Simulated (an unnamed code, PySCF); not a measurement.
CH2 (SMILES [CH2], multiplicity 3): properties at several levels of theory

```tsv
quantity	value	level	conditions
dipole moment	0.60 D	B3LYP/def2-TZVPD, PySCF	[1]
dipole moment	0.59 D	PBE/def2-TZVPD, PySCF	[1]
dipole moment	0.56 D	r2SCAN/def2-TZVPD, PySCF	[2]
dipole moment	0.62 D	ωB97X/def2-TZVPD, PySCF	[2]
dipole moment	0.63 D	ωB97X/def2-TZVPD, PySCF	[1]
mean static polarisability	15.1 bohr³	B3LYP/def2-TZVPD, PySCF	[1]
mean static polarisability	15.5 bohr³	PBE/def2-TZVPD, PySCF	[1]
mean static polarisability	14.8 bohr³	r2SCAN/def2-TZVPD, PySCF	[2]
mean static polarisability	14.5 bohr³	ωB97X/def2-TZVPD, PySCF	[2]
mean static polarisability	14.5 bohr³	ωB97X/def2-TZVPD, PySCF	[1]
atomisation energy	190.6 kcal/mol	CCSD(T)/CBS(cc-pVQZ,cc-pV5Z) + [CCSDT(Q) - CCSD(T)]/cc-pVQZ + [FCI - CCSDT(Q)]/cc-pVDZ + core + X2C, the unnamed code	[3]
```

[1] gas phase, geometry r2SCAN-D4/def2-TZVPD. [2] gas phase, geometry B3LYP-D3(BJ)/def2-TZVPD. [3] electronic, to ground-state atoms. No spin-orbit coupling.

Read each number with its level of theory.

The unnamed code is a first-principles code.
